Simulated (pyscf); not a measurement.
Single points on ωB97X-D3(BJ)/def2-SVP structures (PySCF, gas phase).

For O=Cr(=O)=O + ammonia (NH₃) → H₂N–Cr(=O)(=O)–OH, an addition across a multiple bond or ene-type step (singlet surface; H–N broken, Cr–N, H–O formed), PBE/def2-TZVP gives ΔE‡ = -19.4 kcal/mol and ΔE = -52.5 kcal/mol (zero: the separated reactants). In which direction and how far do r²SCAN/def2-TZVP, PBE0-D3(BJ)/def2-TZVP, ωB97M-D3(BJ)/def2-TZVP move these?

r²SCAN: ΔE‡ = -21.8 kcal/mol, ΔE = -57.0 kcal/mol; PBE0-D3(BJ): ΔE‡ = -21.4 kcal/mol, ΔE = -56.7 kcal/mol; ωB97M-D3(BJ): ΔE‡ = -17.6 kcal/mol, ΔE = -53.9 kcal/mol. PBE's barrier lies among them. Its reaction energy lies over all of them, by 1.5 to 4.6 kcal/mol. On the reactant side the descent ends in an adduct with a Cr–N contact, 58.6 kcal/mol under the separated species and 39.6 kcal/mol under the saddle at ωB97X-D3(BJ)/def2-TZVP. At PBE, r²SCAN, PBE0-D3(BJ), ωB97M-D3(BJ) the saddle lies under the separated reactants, which points to a path from their complex (located at ωB97X-D3(BJ) alone). What is counted as formed (Cr–N) is already present as a longer contact in the reactant adduct; forming that adduct is a step of its own. This is the saddle that the search found; another between the same sides may lie lower.
